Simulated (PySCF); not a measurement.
Input of a run (PBE0-D3(BJ)/def2-SVP geometry optimisation, gas phase (PySCF 2.14.0)), started from MMFF94s:
```
{"job": {"xc": "PBE0", "basis": "def2-SVP", "d3": "d3bj", "grid": 1, "kind": "geom"}, "charge": 0, "multiplicity": 1}
N      2.047969     1.607363     0.423881
C      1.432876     0.650605     0.202705
C      0.703719    -0.538411    -0.071021
C     -0.633504    -0.608213    -0.129022
C     -1.503173     0.497346     0.075355
N     -2.231150     1.383997     0.238276
H      1.292803    -1.433643    -0.240246
H     -1.109541    -1.559044    -0.344447
```

Output (energies in Eh, forces in Eh/bohr):
```
step   0  E = -262.56135756  max force = 0.005602
step   1  E = -262.56152859  max force = 0.000841
step   2  E = -262.56153183  max force = 0.000085
optimisation converged
```

Question: Summarise the run.

Answer: The energy falls by 0.46 kJ/mol over 3 energy and gradient evaluations, the largest force component goes from 0.0056 to 8.5e-05 Eh/bohr, and the atoms move by 0.007 Å rms after alignment. Among the bonds, C3–H7 and C4–H8 change most and about equally (+0.009 Å). Bonds longer at the end by more than 0.005 Å: 3 of 7; shorter: 0. The energy never rose by more than 1e-6 Eh on the way. The first step brought 98 % of the lowering.

Question: What are the final bond lengths?

Answer: N1≡C2 1.159 Å, C2–C3 1.424 Å, C3=C4 1.347 Å, C4–C5 1.424 Å, C5≡N6 1.159 Å, C3–H7 1.094 Å, C4–H8 1.094 Å. Numbering counts from 1 in the input's order; the species is `N#C/C=C\C#N` (maleonitrile).

The run used 94 basis functions and 21 SCF cycles in all.

Whether it is a minimum is left open (no frequencies).

Time and hardware: the PBE0-D3(BJ)/def2-SVP geometry optimisation behind this (8 atoms in its input) took 6.5 s of wall time on one thread of Intel Xeon at 2.3 GHz, with a peak memory of 0.39 GiB. The host was shared, so the time is rough.
